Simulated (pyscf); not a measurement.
H₃C–In [singlet] + HCl → Cl–In [singlet] + CH₄ (four-centre exchange; singlet surface; C–In, Cl–H broken, Cl–In, C–H formed). Single points on ωB97X-D3(BJ)/def2-SVP structures (PySCF, gas phase). MP2 and CC: frozen core, UHF for open shells. ΔMP2 is the change of the MP2 total energy from the triple- to the quadruple-zeta basis. Energies in kcal/mol from the separated reactants.

```tsv
level	barrier	reaction energy
PBE/def2-TZVP	-6.5	-55.7
B3LYP-D3(BJ)/def2-TZVP	-4.1	-57.2
HF/def2-TZVP	10.2	-59.8
MP2/def2-QZVPP	-4.2	-55.7
CCSD/def2-TZVPP	1.6	-53.6
CCSD(T)/def2-TZVPP	-0.4	-53.2
CCSD(T)/def2-TZVPP + ΔMP2(QZVPP)	-1.6	-54.3
```

On the reactant side the descent ends in a complex, 4.7 kcal/mol under the separated species and 1.0 kcal/mol under the saddle at ωB97X-D3(BJ)/def2-TZVP. At B3LYP-D3(BJ), MP2, CCSD(T), CCSD(T) the saddle lies under the separated reactants, which points to a path from their complex (located at ωB97X-D3(BJ) alone). At PBE this geometry lies under the reactants; that is a single point on another level's saddle, and PBE's own saddle and complex were not located, so it doesn't tell whether PBE has a barrier from the complex. At ωB97X-D3(BJ)/def2-TZVP the barrier from the zero used here is -3.8 kcal/mol. One saddle was located; it need not be the lowest between these sides. The CCSD(T) − MP2 part came from the unnamed code, without density fitting, on the same reference. The frozen core leaves the outer d or s,p core shells of the metals and heavy elements correlated in the MP2 and CC values, and def2-TZVPP describes them poorly, which can shift differences by a few kcal/mol. Elements past Kr carry the def2 core potentials, without spin-orbit coupling.
